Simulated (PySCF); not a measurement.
## Dipole moment and polarisability of propadienal

Species: propadienal, C3H2O.
SMILES with atom numbers: `[CH2:1]=[C:2]=[C:3]=[O:4]` (hydrogens: H5, H6 on C1)

Geometry (PBE0-D3(BJ)/def2-SVP, Å), atoms numbered from 1 in this order:
```xyz
6
C3H2O angstrom
C     -1.086   -0.032   -0.042
C      0.231    0.007    0.009
C      1.512    0.045    0.058
O      2.683    0.079    0.103
H     -1.697    0.881   -0.110
H     -1.643   -0.980   -0.017
```

Level: CAM-B3LYP/def2-SVPD (PySCF), static field, nuclei fixed, core orbitals frozen in the response. The polarisability tensor in these axes (au):

```
x   75.65  1.42  1.97
y    1.42 28.03 -0.11
z    1.97 -0.11 24.62
```

**Question.** Give the principal values, the mean and the anisotropy Δα = √{½[(α1 − α2)² + (α2 − α3)² + (α1 − α3)²]}.

**Answer.** Principal values 24.53, 28.00 and 75.77 au; mean 42.77 au = 6.34 Å³ = 7.05 × 10⁻⁴⁰ C²·m²/J; Δα = 49.59 au (116 % of the mean).

**Question.** What is the dipole moment, and where does it point?

**Answer.** (-2.89, -0.09, -0.11) D, 2.89 D in size, pointing from the negative to the positive side. Measured along this direction, the outermost atoms are O4 at the negative end and H5 and H6 at the positive end.

**Question.** Refractivity n − 1 of an ideal gas of it at 298.15 K and 1 atm, from the electronic α?

**Answer.** N = p/kT = 2.4615 × 10¹⁹ cm⁻³, so n − 1 = 2π × N × 6.34 × 10⁻²⁴ cm³ = 980 × 10⁻⁶ at long wavelengths, for an ideal gas.

**Question.** Directions of the eigenvectors, and the extent of the frame along each?

**Answer.** Largest value along (1.00, 0.03, 0.04), where the nuclei span 4.36 Å; middle along (-0.03, 1.00, -0.05), 1.86 Å; least along (-0.04, 0.05, 1.00), 0.00 Å. The response follows the extents in order.

**Question.** Form Σ f/ω² (atomic units) for the 10 lowest TDDFT singlets, given as eV and f, and set it beside the mean polarisability, which is this sum over all singlets: 1.84, 0.0000; 5.67, 0.1452; 6.07, 0.0056; 7.17, 0.0080; 7.50, 0.0000; 8.20, 0.0488; 8.26, 0.0000; 8.27, 0.9721; 8.45, 0.0502; 8.55, 0.0000.

**Answer.** They add up to 15.15 au, 35.4 % of the 42.77 au; the largest single term is 10.52 au, from the state at 8.27 eV. Terms in order: 0.00, 3.34, 0.11, 0.12, 0.00, 0.54, 0.00, 10.52, 0.52, 0.00 au. Higher excitations give the rest. The strengths listed sum to 1.230.

Geometry: PBE0-D3(BJ)/def2-SVP; no solvent, vibrations or thermal averaging.

Run time: the TDDFT CAM-B3LYP/def2-SVPD run behind this (6 atoms in its input) took 13 s of wall time on one thread (processor not recorded).
